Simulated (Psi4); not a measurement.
# HNO2 (nitrous acid): MP2/cc-pVTZ (density fitting, density fitting for correlation, sweep point 2)

What is the vertical electron affinity of HNO2 (nitrous acid) at MP2/cc-pVTZ (density fitting, density fitting for correlation, sweep point 2)? 

Program for the calculation: Psi4 1.11.

### Step 1. The system as given

The species is HNO2 (4 atoms), meant as a singlet with charge 0. SMILES: `O=NO`. The coordinates come from a PBE0-D4/def2-TZVP relaxation.

Bond lengths: O1–N2 1.162 Å, N2–O3 1.397 Å, O3–H4 0.967 Å. Angles: O1–N2–O3 111.2°, N2–O3–H4 102.9°.

### Step 2. A single-point energy at MP2/cc-pVTZ (density fitting, density fitting for correlation, sweep point 2)

File hno2.inp:

```
memory 1600 mb

molecule {
  O      0.78168521     0.08925176     2.71602777
  N      0.60499582    -0.79255114     0.71312595
  O     -0.68530918     0.82138836    -0.93097358
  H     -0.70135295    -0.11808899    -2.49818014
  units au
  symmetry c1
}

set {
  basis cc-pVTZ
  puream true
  scf_type df
  num_frozen_docc 3
}

energy("mp2")
```

Run with:

```
$ psi4 -n 1 hno2.inp hno2.out
```

hno2.out:

```text
[...]
  Running in c1 symmetry.
[...]
  Nuclear repulsion =   70.553867082187708
[...]
  Multiplicity = 1
[...]
  Nalpha       = 12
  Nbeta        = 12
[...]
    Number of basis functions: 104
[...]
   @DF-RHF iter   1:  -204.63200717971279   -6.63349e-01   4.69545e-03 DIIS/ADIIS
[...]
   @DF-RHF iter  13:  -204.72395566216437   -8.55493e-12   3.90834e-09 DIIS
[...]
    Orbital Energies [Eh]
    ---------------------
    Doubly Occupied:
       1A    -20.652934     2A    -20.636511     3A    -15.786781
       4A     -1.612503     5A     -1.408262     6A     -0.942625
       7A     -0.789530     8A     -0.730729     9A     -0.687215
      10A     -0.620684    11A     -0.525666    12A     -0.454371
[...]
  @DF-RHF Final Energy:  -204.72395566216437
   => Energetics <=
    Nuclear Repulsion Energy =             70.5538670821877076
    One-Electron Energy =                -420.8600236066233720
    Two-Electron Energy =                 145.5822008622712929
    Total Energy =                       -204.7239556621643715
[...]
 Multipole Moments:
 ------------------------------------------------------------------------------------
     Multipole            Electronic (a.u.)      Nuclear  (a.u.)        Total (a.u.)
 ------------------------------------------------------------------------------------
 L = 1.  Multiply by 2.5417464519 to convert [e a0] to [Debye]
 Dipole X            :          0.3849069           -0.4475488           -0.0626419
 Dipole Y            :         -0.3000669           -0.0906441           -0.3907110
 Dipole Z            :          0.7828340           -1.6187798           -0.8359458
 Magnitude           :                                                    0.9248700
[...]
```

Wall time 1.8 s (1 thread of Intel Xeon Platinum 8488C (Sapphire Rapids), shared host); peak memory 0.23 GiB.

### Step 3. The doublet anion, same level

File job.dat:

```
memory 1600 mb

molecule mol {
  -1 2
  O      0.78168521     0.08925176     2.71602777
  N      0.60499582    -0.79255114     0.71312595
  O     -0.68530918     0.82138836    -0.93097358
  H     -0.70135295    -0.11808899    -2.49818014
  units au
  symmetry c1
}

set basis cc-pVTZ
set reference uhf
set puream true
set scf_type df
set num_frozen_docc 3
set maxiter 100

energy_value, wavefunction = energy("mp2", return_wfn=True)
```

Run with:

```
$ psi4 -i job.dat -o job.out -n 1
```

job.out:

```text
[...]
  Running in c1 symmetry.
[...]
  Nuclear repulsion =   70.553867082187708
[...]
  Multiplicity = 2
[...]
  Nalpha       = 13
  Nbeta        = 12
[...]
    Number of basis functions: 104
[...]
   @DF-UHF iter   1:  -204.56787400449480   -5.99216e-01   4.97009e-03 ADIIS/DIIS
[...]
   @DF-UHF iter  16:  -204.68453230473833   -4.06430e-12   8.94836e-09 DIIS
[...]
   @S^2 Observed:                7.661053731E-01
[...]
    Orbital Energies [Eh]
    ---------------------
    Alpha Occupied:
       1A    -20.317593     2A    -20.251049     3A    -15.359799
       4A     -1.260928     5A     -1.088671     6A     -0.634509
       7A     -0.455794     8A     -0.439212     9A     -0.391938
      10A     -0.285561    11A     -0.267348    12A     -0.112768
      13A     -0.031526
    Alpha Virtual:
      14A      0.349431    15A      0.632093    16A      0.678736
      17A      0.803113    18A      0.860928    19A      0.871416
      20A      0.904600    21A      0.978159    22A      1.046232
      23A      1.063035    24A      1.063341    25A      1.091480
[...]
  @DF-UHF Final Energy:  -204.68453230473833
   => Energetics <=
    Nuclear Repulsion Energy =             70.5538670821877076
    One-Electron Energy =                -429.1800054496571875
    Two-Electron Energy =                 153.9416060627311538
    Total Energy =                       -204.6845323047383260
  UHF NO Occupations:
  HONO-2 :   11  A 1.9974853
  HONO-1 :   12  A 1.9956141
[...]
 Multipole Moments:
 ------------------------------------------------------------------------------------
     Multipole            Electronic (a.u.)      Nuclear  (a.u.)        Total (a.u.)
 ------------------------------------------------------------------------------------
 L = 1.  Multiply by 2.5417464519 to convert [e a0] to [Debye]
 Dipole X            :          0.2266803           -0.4475488           -0.2208685
 Dipole Y            :         -0.0386471           -0.0906441           -0.1292912
 Dipole Z            :          0.6835941           -1.6187798           -0.9351857
 Magnitude           :                                                    0.9695728
[...]
```

Wall time 2 s (1 thread of Intel Xeon Platinum 8488C (Sapphire Rapids), shared host); peak memory 0.23 GiB.

### Step 4. What came out

At MP2/cc-pVTZ (density fitting, density fitting for correlation, sweep point 2), 3 core orbitals frozen:

```
                                                                 quantity          value
                                               singlet HNO2: total energy  -205.40200 Eh
                        singlet HNO2: HOMO energy (Hartree–Fock orbitals)      -12.36 eV
                        singlet HNO2: LUMO energy (Hartree–Fock orbitals)        2.88 eV
                      singlet HNO2: HOMO–LUMO gap (Hartree–Fock orbitals)       15.24 eV
                singlet HNO2: correlation energy (3 core orbitals frozen)     -678.0 mEh
                                              doublet anion: total energy  -205.35138 Eh
doublet anion: HOMO energy (Hartree–Fock orbitals) (highest over α and β)       -0.86 eV
 doublet anion: LUMO energy (Hartree–Fock orbitals) (lowest over α and β)        9.51 eV
               doublet anion: correlation energy (3 core orbitals frozen)     -666.9 mEh
                         doublet anion: ⟨S²⟩ of the reference determinant          0.766
                        vertical electron affinity (to the doublet anion)      -1.377 eV
```

**Reading.** The anion lies 1.38 eV (32 kcal/mol) above the neutral: the electron isn't bound at this level, and such a value depends on the basis. Without diffuse functions anions come out too high.
